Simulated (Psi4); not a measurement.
**H2O (SMILES O): MP2/cc-pVTZ (density fitting, density fitting for correlation, sweep point 4)**

Aim: the vertical electron affinity of H2O at MP2/cc-pVTZ (density fitting, density fitting for correlation, sweep point 4), from 2 runs. 

The calculation is run with Psi4 1.11.

4 further runs of the same task are left out: 4 set aside as unsound or not needed.

### Step 1. The structure to begin with

H2O has 3 atoms, charge 0, and is taken as a singlet. SMILES: `O`. Geometry: relaxed at PBE0-D4/def2-TZVP.

Bond lengths: O1–H2 0.960 Å, O1–H3 0.960 Å. Angles: H2–O1–H3 105.1°.

### Step 2. The energy at MP2/cc-pVTZ (density fitting, density fitting for correlation, sweep point 4)

Contents of calc.py:

```python
import psi4

psi4.set_memory('1600 MB')
psi4.set_num_threads(1)
psi4.set_output_file('psi4.out', False)

mol = psi4.geometry("""
0 1
O     -0.302700     0.200200    -0.140600
H      0.466500     0.548400     0.315300
H     -0.163800    -0.748600    -0.174700
symmetry c1
""")

options = {'puream': True, 'scf_type': 'df', 'num_frozen_docc': 1, 'd_convergence': 1e-05, 'e_convergence': 1e-05}
psi4.set_options(options)

result = psi4.energy('mp2/cc-pVTZ')
print(f'total energy {result:.8f} hartree = {result * 27.211386:.5f} eV')
```

Launch:

```console
$ python calc.py
```

psi4.out:

```text
[...]
  Running in c1 symmetry.
[...]
  Nuclear repulsion =    9.171300754468179
[...]
  Multiplicity = 1
[...]
  Nalpha       = 5
  Nbeta        = 5
[...]
    Number of basis functions: 58
[...]
   @DF-RHF iter   1:   -75.97863915740500   -4.80568e-01   7.78267e-03 DIIS/ADIIS
[...]
   @DF-RHF iter   6:   -76.05700944127535   -1.56986e-06   3.72502e-06 DIIS
[...]
    Orbital Energies [Eh]
    ---------------------
    Doubly Occupied:
       1A    -20.554888     2A     -1.344072     3A     -0.709553
       4A     -0.576227     5A     -0.504096
[...]
  @DF-RHF Final Energy:   -76.05700944127535
   => Energetics <=
    Nuclear Repulsion Energy =              9.1713007544681791
    One-Electron Energy =                -123.0790093336372593
    Two-Electron Energy =                  37.8506991378937272
    Total Energy =                        -76.0570094412753548
[...]
 Multipole Moments:
 ------------------------------------------------------------------------------------
     Multipole            Electronic (a.u.)      Nuclear  (a.u.)        Total (a.u.)
 ------------------------------------------------------------------------------------
 L = 1.  Multiply by 2.5417464519 to convert [e a0] to [Debye]
 Dipole X            :         -0.1520784            0.8318109            0.6797326
 Dipole Y            :          0.0918467           -0.5024246           -0.4105779
 Dipole Z            :          0.0000000            0.0000000            0.0000000
 Magnitude           :                                                    0.7941099
[...]
```

Standard output:

```text
total energy -76.31853450 hartree = -2076.73310 eV
```

Run time: 2 s. Hardware: 1 thread of Intel Xeon Platinum 8488C (Sapphire Rapids), shared host; peak memory 0.21 GiB.

### Step 3. The doublet anion

Contents of calc.py:

```python
import psi4

psi4.set_memory(1600000000)
psi4.set_num_threads(1)
psi4.core.set_output_file('run.log', False)

m = psi4.geometry("""
-1 2
O     -0.302700     0.200200    -0.140600
H      0.466500     0.548400     0.315300
H     -0.163800    -0.748600    -0.174700
symmetry c1
""")

options = {'basis': 'cc-pVTZ', 'reference': 'uhf', 'puream': True, 'scf_type': 'df', 'num_frozen_docc': 1, 'd_convergence': 1e-05, 'e_convergence': 1e-05, 'maxiter': 150}
psi4.set_options(options)

energy_value = psi4.energy('mp2', molecule=m)
print(f'total energy {energy_value:.8f} hartree = {energy_value * 27.211386:.5f} eV')
for k, v in sorted(psi4.core.scalar_variables().items()):
    print(f'{k:45s} {v:18.10f}')
```

Launch:

```console
$ python calc.py
```

run.log:

```text
[...]
  Running in c1 symmetry.
[...]
  Nuclear repulsion =    9.171300754468179
[...]
  Multiplicity = 2
[...]
  Nalpha       = 6
  Nbeta        = 5
[...]
    Number of basis functions: 58
[...]
   @DF-UHF iter   1:   -75.80124062417066   -3.03170e-01   9.33398e-03 DIIS/ADIIS
[...]
   @DF-UHF iter   6:   -75.92019729027206   -2.46323e-06   9.03762e-06 DIIS
[...]
   @S^2 Observed:                7.529941646E-01
[...]
    Orbital Energies [Eh]
    ---------------------
    Alpha Occupied:
       1A    -20.261223     2A     -1.072376     3A     -0.417589
       4A     -0.304136     5A     -0.222226     6A      0.130845
    Alpha Virtual:
       7A      0.388270     8A      0.801565     9A      0.852901
      10A      0.894285    11A      1.032845    12A      1.046540
      13A      1.066331    14A      1.130814    15A      1.223782
      16A      1.384054    17A      1.464865    18A      1.804417
      19A      1.831889    20A      2.309017    21A      2.325980
      22A      2.344203    23A      2.448611    24A      2.504128
      25A      2.882217    26A      3.246814    27A      3.655794
[...]
  @DF-UHF Final Energy:   -75.92019729027206
   => Energetics <=
    Nuclear Repulsion Energy =              9.1713007544681791
    One-Electron Energy =                -125.8214686076760529
    Two-Electron Energy =                  40.7299705629358186
    Total Energy =                        -75.9201972902720570
  UHF NO Occupations:
  HONO-2 :    4  A 1.9996799
  HONO-1 :    5  A 1.9988946
[...]
 Multipole Moments:
 ------------------------------------------------------------------------------------
     Multipole            Electronic (a.u.)      Nuclear  (a.u.)        Total (a.u.)
 ------------------------------------------------------------------------------------
 L = 1.  Multiply by 2.5417464519 to convert [e a0] to [Debye]
 Dipole X            :         -1.1593946            0.8318109           -0.3275837
 Dipole Y            :          0.7000167           -0.5024246            0.1975921
 Dipole Z            :          0.0000000            0.0000000            0.0000000
 Magnitude           :                                                    0.3825620
[...]
```

On the terminal:

```text
total energy -76.19733656 hartree = -2073.43514 eV
CURRENT CORRELATION ENERGY                         -0.2771392720
CURRENT ENERGY                                    -76.1973365622
CURRENT REFERENCE ENERGY                          -75.9201972903
CUSTOM SCS-MP2 CORRELATION ENERGY                  -0.2707154258
CUSTOM SCS-MP2 TOTAL ENERGY                       -76.1909127161
DD SOLVATION ENERGY                                 0.0000000000
HF KINETIC ENERGY                                  76.3318064187
HF POTENTIAL ENERGY                              -152.2520037090
HF TOTAL ENERGY                                   -75.9201972903
HF VIRIAL RATIO                                     1.9946076328
MP2 CORRELATION ENERGY                             -0.2771392720
MP2 DOUBLES ENERGY                                 -0.2771392720
MP2 OPPOSITE-SPIN CORRELATION ENERGY               -0.2057719252
MP2 SAME-SPIN CORRELATION ENERGY                   -0.0713673468
MP2 SINGLES ENERGY                                 -0.0000000000
MP2 TOTAL ENERGY                                  -76.1973365622
NUCLEAR REPULSION ENERGY                            9.1713007545
ONE-ELECTRON ENERGY                              -125.8214686077
PCM POLARIZATION ENERGY                             0.0000000000
PE ENERGY                                           0.0000000000
SCF ITERATION ENERGY                              -75.9201972903
SCF ITERATIONS                                      6.0000000000
SCF TOTAL ENERGY                                  -75.9201972903
SCS-MP2 CORRELATION ENERGY                         -0.2707154258
SCS-MP2 TOTAL ENERGY                              -76.1909127161
TWO-ELECTRON ENERGY                                40.7299705629
```

It took 2 s on 1 thread of Intel Xeon Platinum 8488C (Sapphire Rapids), shared host; peak memory 0.21 GiB.

### Step 4. Summary of results

Level: MP2/cc-pVTZ (density fitting, density fitting for correlation, sweep point 4), 1 core orbital frozen.

```
                                                                 quantity         value
                                                singlet H2O: total energy  -76.31853 Eh
                         singlet H2O: HOMO energy (Hartree–Fock orbitals)     -13.72 eV
                         singlet H2O: LUMO energy (Hartree–Fock orbitals)       3.87 eV
                       singlet H2O: HOMO–LUMO gap (Hartree–Fock orbitals)      17.59 eV
                  singlet H2O: correlation energy (1 core orbital frozen)    -261.5 mEh
                                              doublet anion: total energy  -76.19734 Eh
doublet anion: HOMO energy (Hartree–Fock orbitals) (highest over α and β)       3.56 eV
 doublet anion: LUMO energy (Hartree–Fock orbitals) (lowest over α and β)      10.57 eV
                doublet anion: correlation energy (1 core orbital frozen)    -277.1 mEh
                         doublet anion: ⟨S²⟩ of the reference determinant         0.753
                        vertical electron affinity (to the doublet anion)     -3.298 eV
```

**Reading.** The anion lies 3.30 eV (76 kcal/mol) above the neutral: the electron isn't bound at this level, and such a value depends on the basis. Without diffuse functions anions come out too high. The HOMO (doublet anion) lies at positive energy, 3.56 eV: the electron is unbound at this level or held by a compact basis; values depend on the basis.
